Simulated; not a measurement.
in.yaml

```yaml
crystal:
  periodic: [false, false, false]
  atoms:
    - {symbol: N, position_ang: [0.000000, 0.000000, 0.000000]}
    - {symbol: O, position_ang: [0.000000, 0.000000, 3.823000]}
basis:
  gaussian: {orbitals: 6-31G}
magnetization: {spin_polarized: false, initial_magnetization: 1}
correlation: {method: ccsdt_q, electrons: outside_noble_gas}
```

```sh
$ dft run in.yaml --threads 1 --pin off --events-out ev --progress --plain --max-ram 2393MiB
```

Output:

```
310 factors; integrals over basis functions are off by at most 2.7e-8 eV
mean field evaluation 1: about -3458.1017 eV, gradient 7.6e1 eV
mean field evaluation 2: about -3458.1017 eV, gradient 7.6e1 eV
mean field evaluation 4: about -3367.6510 eV, gradient 1.3e2 eV
mean field evaluation 8: about -3499.0264 eV, gradient 5.0e1 eV
mean field evaluation 16: about -3507.5129 eV, gradient 1.3e-5 eV
mean field evaluation 32: about -3507.4657 eV, gradient 4.6e-1 eV
mean field evaluation 64: about -3507.4861 eV, gradient 1.0e-1 eV
mean field evaluation 96: about -3507.4753 eV, gradient 4.9e-2 eV
mean field evaluation 128: about -3507.5049 eV, gradient 3.8e-3 eV
mean field evaluation 160: about -3507.4937 eV, gradient 6.9e-2 eV
...
cycle 290  -4.73167178 eV  change   -4.0e-7 eV  update   3.7e-4
cycle 291  -4.73167104 eV  change    7.3e-7 eV  update   3.4e-4
cycle 292  -4.73167172 eV  change   -6.8e-7 eV  update   3.6e-4
cycle 293  -4.73167361 eV  change   -1.9e-6 eV  update   4.8e-4
cycle 294  -4.73167468 eV  change   -1.1e-6 eV  update   1.1e-3
cycle 295  -4.73167469 eV  change   -1.6e-8 eV  update   4.6e-4
cycle 296  -4.73167124 eV  change    3.4e-6 eV  update   4.8e-4
cycle 297  -4.73166938 eV  change    1.9e-6 eV  update   3.0e-4
cycle 298  -4.73167104 eV  change   -1.7e-6 eV  update   2.6e-4
cycle 299  -4.73167302 eV  change   -2.0e-6 eV  update   2.3e-4
Error: not converged in 300 cycles: update norm 1.000e-3, energy change -2.663e-6 eV, smallest ratio of the change in the update to the step in singles and doubles: 7.1e-3
```

The run gave no result to rely on (not converged).

Ran on 1 thread of Arm Neoverse V2, shared host: 31 s wall, 0.17 GiB peak host memory.
